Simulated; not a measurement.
The input, for the program:

```yaml
crystal:
  periodic: [false, false, false]
  atoms:
    - {symbol: N, position_ang: [0.000000, -0.839319, 0.725929]}
    - {symbol: S, position_ang: [0.000000, 0.609371, -2.544580]}
    - {symbol: S, position_ang: [0.000000, -0.184307, 2.204660]}
    - {symbol: H, position_ang: [0.000000, -1.858845, 0.725929]}
basis:
  gaussian: {orbitals: "6-31G*"}
magnetization: {spin_polarized: false}
correlation: {method: bccd_t, electrons: outside_noble_gas}
```

```sh
$ dft run in.yaml --threads 1 --pin off --events-out ev --progress --plain --max-ram 2393MiB
```

Output:

```
505 factors; integrals over basis functions are off by at most 8.2e-4 eV
mean field evaluation 1: about -23099.4115 eV, gradient 4.7e1 eV
mean field evaluation 2: about -23099.4397 eV, gradient 4.7e1 eV
mean field evaluation 4: about -23093.4183 eV, gradient 5.7e1 eV
mean field evaluation 8: about -23125.5698 eV, gradient 2.3e0 eV
mean field evaluation 16: about -23125.6017 eV, gradient 4.7e-4 eV
mean field evaluation 32: about -23125.5975 eV, gradient 8.4e-2 eV
mean field evaluation 64: about -23125.3644 eV, gradient 4.7e-5 eV
mean field evaluation 96: about -23122.7803 eV, gradient 3.1e-2 eV
mean field evaluation 128: about -23124.7855 eV, gradient 1.2e1 eV
mean field evaluation 160: about -23125.6008 eV, gradient 2.1e-1 eV
...
cycle   8  -11.78252221 eV  change    2.8e-4 eV  update   2.7e-4
cycle   9  -11.78243090 eV  change    9.1e-5 eV  update   2.6e-4
cycle  10  -11.78233088 eV  change    1.0e-4 eV  update   2.5e-4
cycle  11  -11.78230123 eV  change    3.0e-5 eV  update   2.4e-4
cycle  12  -11.78279028 eV  change   -4.9e-4 eV  update   1.9e-4
cycle  13  -11.78278921 eV  change    1.1e-6 eV  update   1.1e-4
cycle  14  -11.78268932 eV  change    1.0e-4 eV  update   5.9e-5
cycle  15  -11.78266428 eV  change    2.5e-5 eV  update   3.3e-5
cycle  16  -11.78268747 eV  change   -2.3e-5 eV  update   1.8e-5
cycle  17  -11.78269100 eV  change   -3.5e-6 eV  update   1.1e-5
perturbative correction -0.51864529 eV, -0.0190598630 hartree
Total energy: -23137.90300388 eV, -850.3022519587 hartree
```

Ran on 1 thread of Arm Neoverse V2, shared host: 12 s wall, 0.18 GiB peak host memory.
